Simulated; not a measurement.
System: HgS (P3₂21, No. 154). Method: r²SCAN+SOC (plane waves, PAW).

Run with plane-wave cutoff 560 eV, 12×12×4 k mesh (along the axes of the cell as run), Fermi–Dirac smearing 0.01 eV, PAW data made under PBE.

Properties against volume:

Shape and atoms are relaxed at each volume.

```json
[
 {"V (Å³/atom)": "24.371", "P (GPa)": "0.79", "direct gap at Γ (eV)": "1.909", "smallest gap on the k mesh (eV)": "1.857", "c (Å)": "9.547"},
 {"V (Å³/atom)": "24.879", "P (GPa)": "0.36", "direct gap at Γ (eV)": "1.987", "smallest gap on the k mesh (eV)": "1.935", "c (Å)": "9.589"},
 {"V (Å³/atom)": "25.387", "P (GPa)": "0.01", "direct gap at Γ (eV)": "2.057", "smallest gap on the k mesh (eV)": "2.006", "c (Å)": "9.615"},
 {"V (Å³/atom)": "25.895", "P (GPa)": "-0.28", "direct gap at Γ (eV)": "2.122", "smallest gap on the k mesh (eV)": "2.071", "c (Å)": "9.644"},
 {"V (Å³/atom)": "26.402", "P (GPa)": "-0.54", "direct gap at Γ (eV)": "2.180", "smallest gap on the k mesh (eV)": "2.129", "c (Å)": "9.675"}
]
```

The fundamental gap (2.01 eV at the equilibrium volume, with added k points) lies elsewhere than Γ–Γ.

Note: the volume lies 8 % above that of the published cell; the bulk modulus comes from volumes at which shape and atoms were relaxed.

The program is a first-principles code.
